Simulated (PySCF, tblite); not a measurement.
# C2H4BrF, a complex of two parts: NMR shifts, interaction energy, infrared bands, spin-spin couplings and core binding energies, part 2 of 3

tblite 0.8.0 and PySCF 2.14.0. Atoms count from 0, parts from 1. The steps go on from the part before.

### Step 6. Counterpoise and decomposition: PBE0-D3(BJ)/def2-TZVPD

The job: settings as JSON, then the geometry in Å.

```
{"job": {"kind": "inter", "xc": "PBE0", "basis": "def2-TZVPD", "disp": "d3bj"}, "charge": 0, "multiplicity": 1, "parts": [{"atoms": "0-5", "charge": 0, "multiplicity": 1}, {"atoms": "6-7", "charge": 0, "multiplicity": 1}]}
C      0.464368    -0.218041     0.368244
C     -0.823433    -0.202609    -0.050097
H      0.838890     0.527441     1.071764
H      1.184886    -0.928540    -0.040407
H     -1.523357     0.555968     0.304451
H     -1.181628    -0.900070    -0.809079
Br    -0.783751    -1.768268     1.953780
F     -1.238011    -2.949720     3.300949
```

Method: PBE0-D3(BJ)/def2-TZVPD interaction energy, counterpoise and uncorrected, gas phase.

The log of the run:

```text
part 1, own basis, geometry of the cluster
coarse grid: 4656 points
cycle   1  E = -78.4981115168  dE = -3.965e-02  |g| = 2.556e-01  |ddm| = 1.576e+00
cycle   2  E = -78.4971213559  dE =  9.902e-04  |g| = 2.672e-01  |ddm| = 4.520e-01
cycle   3  E = -78.5161738632  dE = -1.905e-02  |g| = 4.783e-03  |ddm| = 2.106e-01
cycle   4  E = -78.5161809832  dE = -7.120e-06  |g| = 7.194e-04  |ddm| = 8.350e-03
final grid: 43904 points
cycle   5  E = -78.5110473867  dE = -1.758e-05  |g| = 4.915e-03  |ddm| = 9.437e-02
cycle   6  E = -78.5110469637  dE =  4.230e-07  |g| = 5.024e-03  |ddm| = 8.952e-03
cycle   7  E = -78.5110535358  dE = -6.572e-06  |g| = 1.131e-04  |ddm| = 3.847e-03
cycle   8  E = -78.5110535387  dE = -2.915e-09  |g| = 2.951e-05  |ddm| = 2.340e-04
cycle   9  E = -78.5110535389  dE = -1.299e-10  |g| = 1.863e-05  |ddm| = 3.922e-05
converged SCF energy = -78.5110535389

part 2, own basis, geometry of the cluster
coarse grid: 12632 points
cycle   1  E = -2673.5347522072  dE = -9.849e-01  |g| = 5.705e-01  |ddm| = 1.360e+00
cycle   2  E = -2673.3548117463  dE =  1.799e-01  |g| = 1.156e+00  |ddm| = 8.288e-01
cycle   3  E = -2673.5797031964  dE = -2.249e-01  |g| = 1.444e-01  |ddm| = 5.936e-01
cycle   4  E = -2673.5827314459  dE = -3.028e-03  |g| = 2.468e-02  |ddm| = 7.826e-02
cycle   5  E = -2673.5828081150  dE = -7.667e-05  |g| = 3.320e-03  |ddm| = 1.231e-02
cycle   6  E = -2673.5828100525  dE = -1.938e-06  |g| = 7.930e-04  |ddm| = 2.432e-03
final grid: 24680 points
cycle   7  E = -2673.5828018246  dE =  2.008e-07  |g| = 1.562e-03  |ddm| = 1.415e-03
cycle   8  E = -2673.5828001973  dE =  1.627e-06  |g| = 3.437e-03  |ddm| = 2.479e-03
cycle   9  E = -2673.5828023024  dE = -2.105e-06  |g| = 1.656e-04  |ddm| = 1.615e-03
cycle  10  E = -2673.5828023089  dE = -6.494e-09  |g| = 8.730e-06  |ddm| = 1.204e-04
cycle  11  E = -2673.5828023089  dE = -1.273e-11  |g| = 2.658e-06  |ddm| = 6.411e-06
converged SCF energy = -2673.5828023089

part 1, own basis, relaxed alone
coarse grid: 4656 points
cycle   1  E = -78.4974860265  dE = -1.045e-02  |g| = 2.711e-01  |ddm| = 1.585e+00
cycle   2  E = -78.4958950277  dE =  1.591e-03  |g| = 2.852e-01  |ddm| = 4.700e-01
cycle   3  E = -78.5175026068  dE = -2.161e-02  |g| = 5.059e-03  |ddm| = 2.229e-01
cycle   4  E = -78.5175104313  dE = -7.824e-06  |g| = 5.794e-04  |ddm| = 8.276e-03
final grid: 43904 points
cycle   5  E = -78.5122874031  dE = -1.977e-05  |g| = 4.667e-03  |ddm| = 8.935e-02
cycle   6  E = -78.5122869793  dE =  4.237e-07  |g| = 4.778e-03  |ddm| = 7.984e-03
cycle   7  E = -78.5122928985  dE = -5.919e-06  |g| = 1.118e-04  |ddm| = 3.668e-03
cycle   8  E = -78.5122929015  dE = -2.961e-09  |g| = 2.090e-05  |ddm| = 2.547e-04
cycle   9  E = -78.5122929016  dE = -8.976e-11  |g| = 7.432e-06  |ddm| = 5.309e-05
converged SCF energy = -78.5122929016

part 2, own basis, relaxed alone
coarse grid: 12632 points
cycle   1  E = -2673.5456817061  dE = -9.300e-01  |g| = 5.456e-01  |ddm| = 1.376e+00
cycle   2  E = -2673.4316475076  dE =  1.140e-01  |g| = 9.823e-01  |ddm| = 7.180e-01
cycle   3  E = -2673.5834954450  dE = -1.518e-01  |g| = 1.390e-01  |ddm| = 4.996e-01
cycle   4  E = -2673.5863809033  dE = -2.885e-03  |g| = 1.977e-02  |ddm| = 7.314e-02
cycle   5  E = -2673.5864309589  dE = -5.006e-05  |g| = 2.493e-03  |ddm| = 1.126e-02
cycle   6  E = -2673.5864319809  dE = -1.022e-06  |g| = 5.317e-04  |ddm| = 1.957e-03
final grid: 24680 points
cycle   7  E = -2673.5865035538  dE =  4.381e-08  |g| = 1.031e-03  |ddm| = 9.424e-04
cycle   8  E = -2673.5865029801  dE =  5.737e-07  |g| = 2.116e-03  |ddm| = 1.541e-03
cycle   9  E = -2673.5865037564  dE = -7.763e-07  |g| = 9.344e-05  |ddm| = 9.768e-04
cycle  10  E = -2673.5865037585  dE = -2.102e-09  |g| = 6.012e-06  |ddm| = 7.035e-05
cycle  11  E = -2673.5865037585  dE =  2.456e-11  |g| = 2.102e-06  |ddm| = 4.521e-06
converged SCF energy = -2673.5865037585

cluster
final grid: 68584 points
cycle   1  E = -2752.1096006357  dE = -5.132e-02  |g| = 1.333e-01  |ddm| = 1.315e+00
cycle   2  E = -2752.1048153647  dE =  4.785e-03  |g| = 2.197e-01  |ddm| = 3.244e-01
cycle   3  E = -2752.1146214515  dE = -9.806e-03  |g| = 4.997e-02  |ddm| = 1.593e-01
cycle   4  E = -2752.1150973877  dE = -4.759e-04  |g| = 1.173e-02  |ddm| = 5.718e-02
cycle   5  E = -2752.1151325238  dE = -3.514e-05  |g| = 5.180e-03  |ddm| = 1.981e-02
cycle   6  E = -2752.1151375890  dE = -5.065e-06  |g| = 1.266e-03  |ddm| = 1.002e-02
cycle   7  E = -2752.1151380069  dE = -4.179e-07  |g| = 2.157e-04  |ddm| = 2.684e-03
cycle   8  E = -2752.1151380161  dE = -9.243e-09  |g| = 3.475e-05  |ddm| = 3.507e-04
cycle   9  E = -2752.1151380164  dE = -2.938e-10  |g| = 1.129e-05  |ddm| = 1.581e-04
converged SCF energy = -2752.1151380164

part 1 in the basis of the cluster
final grid: 68584 points
cycle   1  E = -78.5111652852  dE = -1.120e-04  |g| = 8.985e-04  |ddm| = 3.603e-01
cycle   2  E = -78.5111657698  dE = -4.847e-07  |g| = 2.929e-04  |ddm| = 1.201e-02
cycle   3  E = -78.5111657802  dE = -1.033e-08  |g| = 2.430e-04  |ddm| = 9.334e-04
cycle   4  E = -78.5111657953  dE = -1.509e-08  |g| = 4.212e-05  |ddm| = 2.067e-04
cycle   5  E = -78.5111657957  dE = -4.516e-10  |g| = 7.139e-06  |ddm| = 3.019e-05
converged SCF energy = -78.5111657957

part 2 in the basis of the cluster
final grid: 68584 points
cycle   1  E = -2673.5832197016  dE = -4.196e-04  |g| = 1.322e-03  |ddm| = 9.023e-01
cycle   2  E = -2673.5832200181  dE = -3.165e-07  |g| = 6.931e-04  |ddm| = 3.511e-02
cycle   3  E = -2673.5832200323  dE = -1.425e-08  |g| = 3.901e-04  |ddm| = 8.356e-04
cycle   4  E = -2673.5832200491  dE = -1.681e-08  |g| = 2.260e-04  |ddm| = 4.842e-04
cycle   5  E = -2673.5832200576  dE = -8.496e-09  |g| = 1.124e-05  |ddm| = 2.058e-04
cycle   6  E = -2673.5832200577  dE = -2.819e-11  |g| = 1.564e-06  |ddm| = 1.860e-05
converged SCF energy = -2673.5832200577

Interaction energy (kcal/mol)
  counterpoise      -14.423
  uncorrected       -14.758
  dispersion part    -1.401
  deformation         3.102
  binding           -11.321

Decomposition of the uncorrected value (kcal/mol)
  electrostatic     -33.054
  Pauli              55.376
  orbital           -35.679
  dispersion         -1.401

Charge of each part in the cluster: 0.125 -0.125
```

Wall time 14 s (1 thread of AMD EPYC 9R45, shared host); peak memory 0.62 GiB.

Counterpoise interaction energy: -14.42 kcal/mol.

### Step 7. Harmonic vibrations: PBE0-D3(BJ)/def2-SVPD

The job: settings as JSON, then the geometry in Å.

```
{"job": {"kind": "irdft", "xc": "PBE0", "basis": "def2-SVPD", "disp": "d3bj", "grid": 2}, "charge": 0, "multiplicity": 1, "parts": [{"atoms": "0-5", "charge": 0, "multiplicity": 1}, {"atoms": "6-7", "charge": 0, "multiplicity": 1}]}
C      0.464368    -0.218041     0.368244
C     -0.823433    -0.202609    -0.050097
H      0.838890     0.527441     1.071764
H      1.184886    -0.928540    -0.040407
H     -1.523357     0.555968     0.304451
H     -1.181628    -0.900070    -0.809079
Br    -0.783751    -1.768268     1.953780
F     -1.238011    -2.949720     3.300949
```

Level: PBE0-D3(BJ)/def2-SVPD harmonic vibrations by differences of gradients, gas phase.

The log of the run:

```text
coarse grid: 32880 points
cycle   1  E = -2751.5477341388  dE = -9.505e-01  |g| = 5.357e-01  |ddm| = 3.528e+00
cycle   2  E = -2751.2414433601  dE =  3.063e-01  |g| = 1.378e+00  |ddm| = 1.743e+00
cycle   3  E = -2751.6074725119  dE = -3.660e-01  |g| = 7.402e-02  |ddm| = 1.103e+00
cycle   4  E = -2751.6078287910  dE = -3.563e-04  |g| = 5.648e-02  |ddm| = 1.896e-01
cycle   5  E = -2751.6086859310  dE = -8.571e-04  |g| = 9.601e-03  |ddm| = 1.004e-01
cycle   6  E = -2751.6087177104  dE = -3.178e-05  |g| = 2.320e-03  |ddm| = 1.897e-02
cycle   7  E = -2751.6087189386  dE = -1.228e-06  |g| = 5.673e-04  |ddm| = 3.632e-03
final grid: 68584 points
cycle   8  E = -2751.6087115155  dE =  6.013e-08  |g| = 8.825e-04  |ddm| = 3.916e-03
cycle   9  E = -2751.6087108833  dE =  6.322e-07  |g| = 1.892e-03  |ddm| = 3.285e-03
cycle  10  E = -2751.6087117112  dE = -8.279e-07  |g| = 1.768e-04  |ddm| = 2.055e-03
cycle  11  E = -2751.6087117176  dE = -6.343e-09  |g| = 3.224e-05  |ddm| = 2.440e-04
cycle  12  E = -2751.6087117178  dE = -1.801e-10  |g| = 6.308e-06  |ddm| = 4.185e-05
converged SCF energy = -2751.6087117178

mode    cm-1     km/mol
  1     155.1     21.43
  2     158.0      0.03
  3     168.3      0.42
  4     271.5      0.37
  5     438.1      0.02
  6     558.7    230.70
  7     821.2      0.69
  8     981.6      1.93
  9     984.1     77.16
 10    1007.8      0.00
 11    1212.5      0.00
 12    1344.4      1.32
 13    1442.6     14.84
 14    1635.9      9.81
 15    3160.9      0.01
 16    3174.0      0.02
 17    3260.6      0.01
 18    3283.7      0.43
```

Run time: 3.9 min. Hardware: 1 thread of AMD EPYC 9R45, shared host; peak memory 0.67 GiB.

The strongest bands and the atoms that carry them:

```tsv
cm⁻¹	km/mol	atoms
155	21.4	C0 35 %, C1 33 %, Br6 22 %
559	230.7	F7 84 %, Br6 15 %
982	1.9	H5 18 %, H4 18 %, H3 17 %, H2 16 %
984	77.2	H2 23 %, H3 22 %, H5 21 %, H4 21 %
1443	14.8	H2 23 %, H3 22 %, H4 22 %, H5 22 %
1636	9.8	C0 35 %, C1 35 %
```

Strongest bands of the parts alone (cm⁻¹, km/mol): part 1: 970 (94), 1438 (12), 3261 (12); part 2: 689 (31).

On forming the cluster at 298.15 K and 1 atm (harmonic, kcal/mol): zero-point energy +1.44, all enthalpy terms beyond the electronic energy +1.05, −TΔS +9.37.

### Step 8. Indirect couplings: B3LYP/pcSseg-1+pcJ-1

The job: settings as JSON, then the geometry in Å.

```
{"job": {"kind": "j", "xc": "B3LYP", "basis": "pcJ-1"}, "charge": 0, "multiplicity": 1, "parts": [{"atoms": "0-5", "charge": 0, "multiplicity": 1}, {"atoms": "6-7", "charge": 0, "multiplicity": 1}]}
C      0.464368    -0.218041     0.368244
C     -0.823433    -0.202609    -0.050097
H      0.838890     0.527441     1.071764
H      1.184886    -0.928540    -0.040407
H     -1.523357     0.555968     0.304451
H     -1.181628    -0.900070    -0.809079
Br    -0.783751    -1.768268     1.953780
F     -1.238011    -2.949720     3.300949
```

With the program's defaults for keys left out, this is: B3LYP/pcJ-1 Br:pcSseg-1 indirect spin-spin coupling, non-relativistic, gas phase.

The log of the run:

```text
coarse grid: 32880 points
cycle   1  E = -2752.2089150700  dE = -1.066e+00  |g| = 9.849e-01  |ddm| = 2.323e+00
cycle   2  E = -2751.7673303478  dE =  4.416e-01  |g| = 1.766e+00  |ddm| = 1.460e+00
cycle   3  E = -2752.2589393733  dE = -4.916e-01  |g| = 4.531e-01  |ddm| = 1.299e+00
cycle   4  E = -2752.2940575748  dE = -3.512e-02  |g| = 1.354e-01  |ddm| = 3.986e-01
cycle   5  E = -2752.2976007076  dE = -3.543e-03  |g| = 4.715e-02  |ddm| = 1.702e-01
cycle   6  E = -2752.2982459475  dE = -6.452e-04  |g| = 8.970e-03  |ddm| = 5.963e-02
cycle   7  E = -2752.2982672335  dE = -2.129e-05  |g| = 1.229e-03  |ddm| = 8.073e-03
cycle   8  E = -2752.2982674893  dE = -2.558e-07  |g| = 2.753e-04  |ddm| = 1.251e-03
final grid: 68584 points
cycle   9  E = -2752.2982587903  dE = -6.551e-08  |g| = 3.200e-04  |ddm| = 8.030e-04
cycle  10  E = -2752.2982587760  dE =  1.432e-08  |g| = 4.248e-04  |ddm| = 6.316e-04
cycle  11  E = -2752.2982588054  dE = -2.941e-08  |g| = 1.009e-04  |ddm| = 3.465e-04
cycle  12  E = -2752.2982588072  dE = -1.758e-09  |g| = 1.695e-05  |ddm| = 7.224e-05
cycle  13  E = -2752.2982588072  dE = -4.457e-11  |g| = 9.545e-06  |ddm| = 1.855e-05
converged SCF energy = -2752.2982588072

Indirect spin-spin couplings (Hz)
  i      j    bonds     total        FC       PSO       DSO        SD
  0 C    1 C    1     66.282    72.677    -9.047     0.172     2.479
  0 C    2 H    1    175.327   174.041     0.011     0.744     0.532
  0 C    3 H    1    175.546   174.255     0.009     0.748     0.535
  0 C    4 H    2     -0.262     1.193    -1.048    -0.401    -0.007
  0 C    5 H    2     -0.196     1.254    -1.043    -0.401    -0.006
  0 C    7 F   99      2.742     1.008    -7.797    -0.712    10.244
  1 C    2 H    2     -0.255     1.200    -1.047    -0.401    -0.007
  1 C    3 H    2     -0.202     1.248    -1.043    -0.400    -0.007
  1 C    4 H    1    175.296   174.008     0.012     0.744     0.531
  1 C    5 H    1    175.601   174.309     0.009     0.749     0.535
  1 C    7 F   99      2.560     1.003    -7.814    -0.712    10.084
  2 H    3 H    2      3.245     2.310     3.587    -2.903     0.250
  2 H    4 H    3     12.120    12.069     0.343    -0.319     0.027
  2 H    5 H    3     19.808    19.826     2.772    -2.955     0.166
  2 H    7 F   99     -7.476    -4.063    -0.818    -2.072    -0.522
  3 H    4 H    3     19.811    19.829     2.772    -2.955     0.166
  3 H    5 H    3     12.096    12.038     0.352    -0.318     0.024
  3 H    7 F   99     -7.425    -4.051    -0.797    -2.071    -0.506
  4 H    5 H    2      3.255     2.320     3.587    -2.901     0.250
  4 H    7 F   99     -7.477    -4.049    -0.823    -2.073    -0.533
  5 H    7 F   99     -7.425    -4.037    -0.801    -2.072    -0.515

== part 1 alone, relaxed ==
coarse grid: 4656 points
cycle   1  E = -78.5584845854  dE = -2.440e-02  |g| = 2.931e-01  |ddm| = 1.737e+00
cycle   2  E = -78.5539914323  dE =  4.493e-03  |g| = 3.238e-01  |ddm| = 4.543e-01
cycle   3  E = -78.5816971555  dE = -2.771e-02  |g| = 4.397e-03  |ddm| = 2.339e-01
cycle   4  E = -78.5817008565  dE = -3.701e-06  |g| = 5.399e-04  |ddm| = 3.310e-03
final grid: 43904 points
cycle   5  E = -78.5986266562  dE = -3.631e-05  |g| = 3.880e-03  |ddm| = 9.033e-03
cycle   6  E = -78.5986258790  dE =  7.772e-07  |g| = 4.241e-03  |ddm| = 5.566e-03
cycle   7  E = -78.5986305439  dE = -4.665e-06  |g| = 7.008e-05  |ddm| = 2.939e-03
cycle   8  E = -78.5986305443  dE = -3.727e-10  |g| = 1.204e-05  |ddm| = 3.762e-05
converged SCF energy = -78.5986305443

Indirect spin-spin couplings (Hz)
  i      j    bonds     total        FC       PSO       DSO        SD
  0 C    1 C    1     79.426    85.374   -10.193     0.068     4.178
  0 C    2 H    1    166.765   165.470     0.488     0.435     0.372
  0 C    3 H    1    166.769   165.474     0.488     0.435     0.372
  0 C    4 H    2     -1.651     0.232    -1.193    -0.680    -0.010
  0 C    5 H    2     -1.649     0.233    -1.193    -0.680    -0.010
  1 C    2 H    2     -1.650     0.232    -1.193    -0.680    -0.010
  1 C    3 H    2     -1.649     0.233    -1.193    -0.680    -0.010
  1 C    4 H    1    166.761   165.467     0.488     0.435     0.372
  1 C    5 H    1    166.769   165.474     0.488     0.435     0.372
  2 H    3 H    2      2.819     2.419     3.899    -3.707     0.209
  2 H    4 H    3     12.662    13.240     0.503    -1.042    -0.040
  2 H    5 H    3     20.505    20.807     2.885    -3.477     0.290
  3 H    4 H    3     20.504    20.806     2.885    -3.477     0.290
  3 H    5 H    3     12.659    13.238     0.504    -1.043    -0.040
  4 H    5 H    2      2.817     2.417     3.899    -3.707     0.209

== part 2 alone, relaxed ==
coarse grid: 12632 points
cycle   1  E = -2673.6341566594  dE = -1.070e+00  |g| = 9.048e-01  |ddm| = 1.522e+00
cycle   2  E = -2673.4757742512  dE =  1.584e-01  |g| = 1.209e+00  |ddm| = 9.603e-01
cycle   3  E = -2673.6654295293  dE = -1.897e-01  |g| = 3.800e-01  |ddm| = 8.175e-01
cycle   4  E = -2673.6889173451  dE = -2.349e-02  |g| = 5.822e-02  |ddm| = 2.072e-01
cycle   5  E = -2673.6892180384  dE = -3.007e-04  |g| = 7.135e-03  |ddm| = 3.977e-02
cycle   6  E = -2673.6892237039  dE = -5.666e-06  |g| = 1.016e-03  |ddm| = 8.037e-03
final grid: 24680 points
cycle   7  E = -2673.6891545869  dE =  1.839e-07  |g| = 1.610e-03  |ddm| = 1.707e-03
cycle   8  E = -2673.6891534563  dE =  1.131e-06  |g| = 3.082e-03  |ddm| = 2.353e-03
cycle   9  E = -2673.6891549770  dE = -1.521e-06  |g| = 3.183e-04  |ddm| = 1.599e-03
cycle  10  E = -2673.6891549860  dE = -9.016e-09  |g| = 1.028e-05  |ddm| = 1.954e-04
cycle  11  E = -2673.6891549860  dE = -3.274e-11  |g| = 1.514e-06  |ddm| = 1.316e-05
converged SCF energy = -2673.6891549860

Indirect spin-spin couplings (Hz)
  i      j    bonds     total        FC       PSO       DSO        SD
```

Run time: 15 s. Hardware: 1 thread of AMD EPYC 9R45, shared host; peak memory 0.79 GiB.

Beyond four bonds or across contacts, the largest of 1 Hz or more: H4–F7 -7.5 Hz, H2–F7 -7.5 Hz, H5–F7 -7.4 Hz, H3–F7 -7.4 Hz.

Couplings of 1 Hz or more over one to four bonds, nine at most for each number, with means over like pairs (isotopes 13C, 19F, 1H):

```tsv
pair	bonds	J (Hz)	Fermi contact (Hz)	dihedral (°)
C0–H2	1	175.4	174.2	–
C0–C1	1	66.3	72.7	–
H2–H3	2	3.2	2.3	–
H2–H5	3	19.8	19.8	175
H2–H4	3	12.1	12.1	0
```

Where two rows join the same classes of atoms, they are different kinds of pair (such as cis and trans), each a mean over its own pairs alone.

The response was solved for the nuclei of C, F, H alone, so couplings that need other nuclei can be missing.

Quadrupole couplings from the field gradients of the same density:

```tsv
atom	isotope	eQq/h (MHz)	η
Br6	79Br	1002.0	0.12
```

What binding changes (parts relaxed alone, same level, their own basis):

```tsv
pair	alone (Hz)	in the cluster	change (Hz)
C0–C1	79.4	66.3	-13.1
C1–H5	166.8	175.6	+8.8
C0–H3	166.8	175.5	+8.8
C0–H2	166.8	175.3	+8.6
C1–H4	166.8	175.3	+8.5
C0–H5	-1.6	-0.2	+1.5
```

(Continued in part 3 of 3.)
